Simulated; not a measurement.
# Nudged elastic band run: CH$_{6}$BCl

input.yaml

```yaml
crystal:
  periodic: [false, false, false]
  atoms:
    - { symbol: B, position_ang: [0.16922, -0.693751, -0.023652] }
    - { symbol: Cl, position_ang: [0.011792, -0.315988, 1.686552] }
    - { symbol: C, position_ang: [1.484795, -0.419651, -0.802557] }
    - { symbol: H, position_ang: [1.770538, -1.307575, -1.393096] }
    - { symbol: H, position_ang: [1.272922, 0.366894, -1.551962] }
    - { symbol: H, position_ang: [2.332639, -0.095132, -0.183286] }
    - { symbol: H, position_ang: [-0.814306, -1.157479, -0.54885] }
    - { symbol: H, position_ang: [-0.349365, 3.510959, 1.152274] }
    - { symbol: H, position_ang: [-0.277337, 2.781823, 1.360077] }
basis:
  gaussian: { orbitals: def2-SVP }
hamiltonian:
  xc: pbe0
neb:
  order_check: false
  images: 5
  f_tol: 0.03
  max_iterations: 60
  final_atoms:
    - { symbol: B, position_ang: [0.05318968, 0.46931319, -0.42084111] }
    - { symbol: Cl, position_ang: [0.07709946, 0.23384543, 2.27564036] }
    - { symbol: C, position_ang: [1.43860242, -0.1413094, -0.80566412] }
    - { symbol: H, position_ang: [1.53772653, -1.21958895, -0.61304965] }
    - { symbol: H, position_ang: [1.48893539, -0.01911141, -1.9075933] }
    - { symbol: H, position_ang: [2.3083552, 0.39344974, -0.39692688] }
    - { symbol: H, position_ang: [-0.96203257, -0.18665517, -0.50303734] }
    - { symbol: H, position_ang: [-0.06676679, 1.66971487, -0.27853625] }
    - { symbol: H, position_ang: [-0.27421132, 1.4704417, 2.34550827] }
  initial_path:
    images:
      - { positions_ang: [[0.16922, -0.693751, -0.023652], [0.011792, -0.315988, 1.686552], [1.484795, -0.419651, -0.802557], [1.770538, -1.307575, -1.393096], [1.272922, 0.366894, -1.551962], [2.332639, -0.095132, -0.183286], [-0.814306, -1.157479, -0.54885], [-0.349365, 3.510959, 1.152274], [-0.277337, 2.781823, 1.360077]] }
      - { positions_ang: [[0.11518006, -0.46539032, -0.00416249], [0.00474432, -0.11985233, 1.86663675], [1.45593468, -0.30508969, -0.78593338], [1.76509331, -1.24731542, -1.19101754], [1.26754248, 0.34460936, -1.63043977], [2.27182198, 0.12057926, -0.19915969], [-0.88241815, -0.80830936, -0.55249344], [-0.22080222, 2.82505079, 0.87525933], [-0.17619845, 2.32581771, 1.31681022]] }
      - { positions_ang: [[0.06114011, -0.23702965, 0.01532703], [-0.00230336, 0.07628334, 2.04672151], [1.42707436, -0.19052839, -0.76930977], [1.75964861, -1.18705584, -0.98893909], [1.26216296, 0.32232473, -1.70891753], [2.21100496, 0.33629051, -0.21503338], [-0.9505303, -0.45913971, -0.55613687], [-0.09223944, 2.13914258, 0.59824465], [-0.0750599, 1.86981242, 1.27354345]] }
      - { positions_ang: [[0.00710017, -0.00866897, 0.03481654], [-0.00935104, 0.27241901, 2.22680626], [1.39821404, -0.07596708, -0.75268615], [1.75420392, -1.12679625, -0.78686063], [1.25678345, 0.30004009, -1.7873953], [2.15018793, 0.55200177, -0.23090707], [-1.01864246, -0.10997007, -0.55978031], [0.03632334, 1.45323438, 0.32122998], [0.02607865, 1.41380713, 1.23027667]] }
      - { positions_ang: [[0.02246334, 0.15065842, -0.11706934], [0.0194658, 0.25956115, 2.24308429], [1.41167684, -0.09774785, -0.77034547], [1.68204479, -1.15772715, -0.72892364], [1.33416743, 0.19365626, -1.8274613], [2.20291035, 0.49915109, -0.286247], [-0.99977249, -0.13553177, -0.54086598], [0.00195997, 1.52539454, 0.1213079], [-0.07401801, 1.43268532, 1.60202054]] }
      - { positions_ang: [[0.03782651, 0.3099858, -0.26895522], [0.04828263, 0.24670329, 2.25936233], [1.42513963, -0.11952863, -0.7880048], [1.60988566, -1.18865805, -0.67098664], [1.41155141, 0.08727242, -1.8675273], [2.25563278, 0.44630042, -0.34158694], [-0.98090253, -0.16109347, -0.52195166], [-0.03240341, 1.59755471, -0.07861417], [-0.17411466, 1.45156351, 1.97376441]] }
      - { positions_ang: [[0.05318968, 0.46931319, -0.42084111], [0.07709946, 0.23384543, 2.27564036], [1.43860242, -0.1413094, -0.80566412], [1.53772653, -1.21958895, -0.61304965], [1.48893539, -0.01911141, -1.9075933], [2.3083552, 0.39344974, -0.39692688], [-0.96203257, -0.18665517, -0.50303734], [-0.06676679, 1.66971487, -0.27853625], [-0.27421132, 1.4704417, 2.34550827]] }
```

Launched with:

```bash
$ dft run input.yaml --threads 1 --pin off --max-ram 2048MiB --backend cpu --events-out ev --progress --plain --runs-dir out
```

Output, in part (warnings, iteration lines, the closing report on the highest movable image, with atoms numbered from 0):

```
NEB end point (image 0): max|allowed force component| = 2.094e-2 eV/Å (the criterion of neb.relax_end_points is 1.000e-2)
NEB end point (image 6): max|allowed force component| = 1.328e-2 eV/Å (the criterion of neb.relax_end_points is 1.000e-2)
NEB iter   1: max|band force component| = 4.345e0 eV/Å  barrier→ = 2.3652 eV  barrier← = 1.5394 eV  Δτ_max = 0.2000 Å  (168 SCF iters)
NEB iter   2: max|band force component| = 1.998e0 eV/Å  barrier→ = 1.5878 eV  barrier← = 0.7620 eV  Δτ_max = 0.2000 Å  (136 SCF iters)
NEB iter   3: max|band force component| = 1.675e0 eV/Å  barrier→ = 1.1174 eV  barrier← = 0.2916 eV  Δτ_max = 0.1004 Å  (141 SCF iters)
NEB iter   4: max|band force component| = 1.129e0 eV/Å  barrier→ = 1.1397 eV  barrier← = 0.3139 eV  Δτ_max = 0.1000 Å  (137 SCF iters)
NEB iter   5: max|band force component| = 7.117e-1 eV/Å  barrier→ = 1.1515 eV  barrier← = 0.3257 eV  Δτ_max = 0.0998 Å  (135 SCF iters)
NEB iter   6: max|band force component| = 7.158e-1 eV/Å  barrier→ = 1.1442 eV  barrier← = 0.3184 eV  Δτ_max = 0.0504 Å  (137 SCF iters)
NEB iter   7: max|band force component| = 3.852e-1 eV/Å  barrier→ = 1.1159 eV  barrier← = 0.2901 eV  CI = image 4  Δτ_max = 0.0500 Å  (134 SCF iters)
NEB iter   8: max|band force component| = 3.125e-1 eV/Å  barrier→ = 1.0946 eV  barrier← = 0.2688 eV  CI = image 4  Δτ_max = 0.0499 Å  (132 SCF iters)
NEB iter   9: max|band force component| = 1.561e-1 eV/Å  barrier→ = 1.0831 eV  barrier← = 0.2573 eV  CI = image 4  Δτ_max = 0.0998 Å  (131 SCF iters)
NEB iter  10: max|band force component| = 1.620e-1 eV/Å  barrier→ = 1.0635 eV  barrier← = 0.2377 eV  CI = image 4  Δτ_max = 0.0500 Å  (132 SCF iters)
NEB iter  11: max|band force component| = 1.477e0 eV/Å  barrier→ = 1.0580 eV  barrier← = 0.2322 eV  CI = image 4  Δτ_max = 0.0250 Å  (131 SCF iters)
NEB iter  12: max|band force component| = 5.742e-1 eV/Å  barrier→ = 1.0557 eV  barrier← = 0.2299 eV  CI = image 4  Δτ_max = 0.0500 Å  (129 SCF iters)
NEB iter  13: max|band force component| = 8.045e-2 eV/Å  barrier→ = 1.0521 eV  barrier← = 0.2263 eV  CI = image 4  Δτ_max = 0.0656 Å  (137 SCF iters)
NEB iter  14: max|band force component| = 5.173e-2 eV/Å  barrier→ = 1.0506 eV  barrier← = 0.2248 eV  CI = image 4  Δτ_max = 0.0999 Å  (131 SCF iters)
NEB iter  15: max|band force component| = 3.614e-1 eV/Å  barrier→ = 1.0505 eV  barrier← = 0.2247 eV  CI = image 4  Δτ_max = 0.0499 Å  (115 SCF iters)
NEB iter  16: max|band force component| = 1.743e-1 eV/Å  barrier→ = 1.0504 eV  barrier← = 0.2246 eV  CI = image 4  Δτ_max = 0.0492 Å  (113 SCF iters)
NEB iter  17: max|band force component| = 4.264e-2 eV/Å  barrier→ = 1.0504 eV  barrier← = 0.2246 eV  CI = image 4  Δτ_max = 0.0053 Å  (110 SCF iters)
NEB iter  18: max|band force component| = 2.049e-2 eV/Å  barrier→ = 1.0504 eV  barrier← = 0.2246 eV  CI = image 4  Δτ_max = 0.0000 Å  (228 SCF iters)
Total energy: -14321.22961169 eV, -526.2954809513 hartree
Atom 0 at     0.025871     0.357196    -0.067165 Å, force    -0.000667     0.001272     0.003395 eV/Å
Atom 1 at     0.128914     0.098224     2.113242 Å, force     0.000359    -0.001016    -0.000895 eV/Å
Atom 2 at     1.411060    -0.037496    -0.684624 Å, force    -0.000454     0.002065    -0.004386 eV/Å
Atom 3 at     1.581534    -1.123484    -0.625575 Å, force    -0.000044    -0.001023     0.001105 eV/Å
Atom 4 at     1.395575     0.226599    -1.757108 Å, force     0.000973    -0.001243     0.001256 eV/Å
Atom 5 at     2.268670     0.477261    -0.227843 Å, force     0.000289     0.000092     0.000856 eV/Å
Atom 6 at    -1.029956    -0.156599    -0.331121 Å, force    -0.000177    -0.000097    -0.000137 eV/Å
Atom 7 at    -0.137684     1.615609     0.096822 Å, force    -0.000252    -0.000366     0.000522 eV/Å
Atom 8 at    -0.043086     1.212789     1.178872 Å, force    -0.000027     0.000314    -0.001717 eV/Å
Dipole moment:     0.069062     0.191496    -0.105582 e Å
```

The run converged. A vibrational analysis at the climbing image gives one clearly imaginary mode, 560i cm⁻¹: a first-order saddle point. The orbitals stay closed-shell, which can raise the energy where a bond breaks towards radicals; this wasn't checked here.

Final band (atoms are numbered from 1 in the order of the input):

```csv
image,path coordinate (Å),energy (eV),B1–Cl2 (Å),H8–H9 (Å),B1–H8 (Å)
0,0.00,0.00,1.76,0.76,4.40
1,1.00,0.00,1.76,0.76,3.71
2,2.01,0.02,1.76,0.76,2.88
3,3.01,0.23,1.80,0.77,2.00
4,4.01,1.05,2.20,1.16,1.28
5,4.79,0.85,2.81,1.83,1.22
6,5.56,0.83,2.71,2.64,1.21
```

Time of the run: 2.9 min on 1 thread of Arm Neoverse V2, with other jobs on the host, peak memory 0.16 GiB.
